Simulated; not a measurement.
One start relaxed at several levels (unnamed code in def2-TZVP; correlated levels with the program's default frozen cores; PBE restricted, r2SCAN restricted, B3LYP (VWN5) restricted, PBE0 restricted, CCSD(T) restricted): hydrogen isocyanide, multiplicity 1.

```xyz
3

C      1.0974     0.1696    -0.0095
N     -0.0588    -0.0114    -0.0071
H     -1.0386    -0.1582     0.0165
```
Charge 0, spin multiplicity 1.

CCSD(T) started from a stationary point reached with PBE0/def2-TZVP. Bonds are judged by distance (1.2 times the sum of covalent radii, 1.32 for bridging hydrogen, 1.5 where pieces are held stiffly; atoms across a flat four-ring of two O, N, S or halogen bridges, and doubly bridged s-block atoms, are not joined).

```
level         first stationary point  lowering from it (kcal/mol)  final structure  point group  C–N bonds (Å)  N–H bonds (Å)  lowest mode (cm⁻¹)  rough cost (core-s, shared machine)
------------  ----------------------  ---------------------------  ---------------  -----------  -------------  -------------  ------------------  -----------------------------------
PBE                          minimum                          0.0       same bonds          C∞v          1.176          1.006                 447                                    7
r2SCAN                       minimum                          0.0       same bonds          C∞v          1.167          0.998                 470                                   10
B3LYP (VWN5)                 minimum                          0.0       same bonds          C∞v          1.164          0.998                 461                                    9
PBE0                         minimum                          0.0       same bonds          C∞v          1.163          0.997                 484                                    8
CCSD(T)                      minimum                          0.0       same bonds          C∞v              …              …                   …        60 (from a pre-relaxed start)
```

Question: Estimate the withheld CCSD(T) entries.

Answer: 
- CCSD(T), C–N bonds (Å): 1.174
- CCSD(T), N–H bonds (Å): 1.000
- CCSD(T), lowest mode (cm⁻¹): 450

No other multiplicity that converged ends lower.
